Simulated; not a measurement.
System: CF2, net charge 0, singlet state. 
Coordinates optimised at B3LYP-D3(BJ)/def2-TZVP:
SMILES: F[C]F
```xyz
3

F     -1.0201    -0.2528     0.0305
C     -0.0313     0.5961     0.0011
F      1.0410    -0.1446    -0.0312
```
Charge 0, spin multiplicity 1.

Basis-set convergence of Hartree-Fock and MP2 correlation energies (hartree) with the program. Correlated levels leave the core frozen unless marked. No spin-orbit coupling. No relativistic terms.

The Hartree-Fock reference is unstable (checked in the largest basis), which strains HF and MP2. 

```csv
basis,functions,E(HF),"E(corr, MP2)"
aug-cc-pVDZ,69,-236.69000,-0.52011
aug-cc-pVTZ,138,-236.75797,-0.64915
aug-cc-pVQZ,240,-236.77448,-0.69743
```

Extrapolating the two largest sets (X = 3 and 4) as X^-3: E(corr) = (64·(-0.69743) - 27·(-0.64915))/37 = -0.7327 Eh, an estimate of the basis-set limit. The largest set recovers 95.2 % of it, the smallest 71.0 %.
